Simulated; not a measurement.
## Reading a saddle point

A first-order saddle point of Si2H8O, closed shell, PBE0-D4/def2-TZVP, with one imaginary mode of 1173i cm⁻¹:

```xyz
11
angstrom
Si -0.2304 -0.6504 -0.1212
O 0.9627 -0.7896 -1.5586
H -0.3346 -1.8533 0.7473
H -1.3609 -0.8484 -1.1039
Si -0.7034 1.3806 0.9267
H 1.6370 -0.7290 -0.6785
H 1.4438 -0.4434 0.4412
H 0.9393 -1.5941 -2.0936
H -0.1137 2.4765 0.1079
H -2.1653 1.6367 1.0583
H -0.0745 1.4144 2.2743
```

Program: an electronic-structure code. Basis: def2-TZVPP and def2-QZVPP. Cores are frozen in the correlated methods. Extrapolation: Hartree–Fock as exp(−7.88 √X), correlation as X^−2.97.

Task: Which contacts change along the imaginary mode, and what lies on either side? (A judgement: the text doesn't fix the answer.)

Result: By the calculation: The step is Si₂H₆O ([OH][SiH2][SiH3]) + H₂ → Si₂H₆ ([SiH3][SiH3]) + H₂O, with the molecules in contact on both sides. Shortening one way: Si1–H7, O2–H6; lengthening the same way: Si1–O2, H6–H7.
| pair | one side (Å) | saddle (Å) | other side (Å) |
| --- | --- | --- | --- |
| Si1–H7 | 4.28 | 1.78 | 1.49 |
| O2–H6 | 2.60 | 1.11 | 0.96 |
| Si1–O2 | 1.66 | 1.87 | 3.12 |
| H6–H7 | 0.75 | 1.17 | 2.81 |

Task: Which side is lower, and how far does the saddle lie above each? (To be estimated.)

Result: By the calculation: The side with Si1–O2, H6–H7 short is lower by 11.76 kcal/mol; the saddle lies 53.67 kcal/mol above it and 41.91 kcal/mol above the other (CCSD(T) at an estimated basis limit (MP2 extrapolated from triple and quadruple zeta, plus CCSD(T) − MP2 in triple zeta); electronic energies).

No T1 diagnostic of these runs exceeds 0.014.

Labels in which every atom is bracketed show which atoms are joined, not bond orders.

For scale, one of the runs: CCSD(T)/def2-TZVPP, 227 basis functions, launched by `dft run in.yaml --threads 4 --pin off --events-out ev --progress --plain --max-ram 9574MiB`. Time: 57 s of wall clock on 4 CPU threads of an Arm Neoverse V1; the host was shared. Peak host memory: 3.5 GiB.
